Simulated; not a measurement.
Two structures, one formula

Two relaxed structures of C2H3S2 (charge +1), singlet (PBE0-D4/def2-TZVP; forces vanish, vibrations not checked).

A:

```xyz
7
angstrom
S -0.3704 1.8096 0.1271
C 0.2615 -0.9178 0.6929
C 0.0065 0.3068 0.3770
S 0.3471 2.2718 -1.7464
H -0.4424 -1.7146 0.4507
H 1.1862 -1.1818 1.2068
H -0.1356 3.5264 -1.6243
```

B:

```
atom    x (Å)    y (Å)    z (Å)
  S1   0.8060  -1.9120   1.2619
  C2  -0.3262  -0.9855   0.3621
  C3  -0.1493   0.1910  -0.1684
  S4  -0.0668   1.7079  -0.5969
  H5  -1.3145  -1.4152   0.1770
  H6  -0.0220  -2.9552   1.4422
  H7   0.4160   1.5671  -1.8661
```

Computed with an electronic-structure code (basis: def2-TZVPP); correlated methods freeze the cores. B3LYP uses VWN-RPA correlation.

Task: Which structure is lower at CCSD(T), and by how much? (Judge from chemistry; the value comes from the calculation.)

Result: The calculation gives: A, by 3.12 kcal/mol (electronic energy, against the other). By their contacts, A is C₂H₃S₂ ([CH2][C][S][SH]), total charge +1 and B is C₂H₃S₂ ([SH][C][CH][SH]), total charge +1.

All methods give the same order:

```
   method  E(B) − E(A) (kcal/mol)
   PBE-D4                    4.53
r2SCAN-D4                    4.01
  PBE0-D4                    3.30
 B3LYP-D4                    3.91
  wB97M-V                    3.05
       HF                    1.24
      MP2                    2.87
     CCSD                    2.51
  CCSD(T)                    3.12
```

No T1 diagnostic of these runs exceeds 0.022.

Labels in which every atom is bracketed show which atoms are joined, not bond orders.

For scale, one of the runs: CCSD(T)/def2-TZVPP, 188 basis functions, launched by `dft run in.yaml --threads 2 --pin off --events-out ev --progress --plain --max-ram 4352MiB`. Hardware: 2 CPU threads of an Arm Neoverse V2, shared host. Wall time 45 s; peak host memory 1.8 GiB.
